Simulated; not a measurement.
The pair A = HCl (SMILES Cl) (first 2 atoms), B = H2S (SMILES S); geometry from B3LYP-D3(BJ)/def2-TZVP.
(charge 0, multiplicity 1):
```xyz
5

Cl    -0.235     0.316    -0.702
H     -0.512     0.486     0.557
S     -0.904     0.614     2.908
H      0.390     0.380     3.183
H     -1.219    -0.690     2.972
```

Frozen-core correlation. MP2 and its Hartree–Fock in aug-cc-pV(Q+d)Z are density fitted.

Codes used: unnamed code (Gaussian orbitals). Each number belongs to the level named beside it.

The counterpoise-corrected interaction energy is E(AB) − E(A in the pair's basis) − E(B in the pair's basis). Total energies (hartree):

| level | AB | A in the pair's basis | B in the pair's basis |
|---|---|---|---|
| HF/aug-cc-pV(T+d)Z | -858.8249667 | -460.1079952 | -398.7158916 |
| MP2/aug-cc-pV(T+d)Z | -859.2339005 | -460.3165508 | -398.9114992 |
| HF/aug-cc-pV(Q+d)Z | -858.8315339 | -460.1112941 | -398.7191899 |
| MP2/aug-cc-pV(Q+d)Z | -859.2710262 | -460.3368732 | -398.9279982 |
| CCSD(T)/aug-cc-pV(T+d)Z | -859.2947889 | -460.3456982 | -398.9441375 |

**Question.** Work out the counterpoise-corrected interaction energy at the basis-set limit: extrapolate the MP2 correlation part as X⁻³, take Hartree–Fock from the larger set, and add the CCSD(T) − MP2 difference of aug-cc-pV(T+d)Z.

**Answer.** 
1. Differences (1 hartree = 627.509 kcal/mol): HF/aug-cc-pV(T+d)Z -0.678; MP2/aug-cc-pV(T+d)Z -3.671; HF/aug-cc-pV(Q+d)Z -0.659; MP2/aug-cc-pV(Q+d)Z -3.862; CCSD(T)/aug-cc-pV(T+d)Z -3.108.
2. Correlation parts, MP2 less HF: -2.994 in aug-cc-pV(T+d)Z (X = 3), -3.203 in aug-cc-pV(Q+d)Z (X = 4).
3. Limit (4³·(-3.203) − 3³·(-2.994))/(4³ − 3³) = -3.356; with HF/aug-cc-pV(Q+d)Z it gives -4.015.
4. CCSD(T) less MP2 in aug-cc-pV(T+d)Z: 0.563.
Result: -3.45 kcal/mol, against -3.67 at MP2/aug-cc-pV(T+d)Z. It is an estimate of this method's limit, not of the exact value.

The program is a quantum-chemistry and plane-wave code.
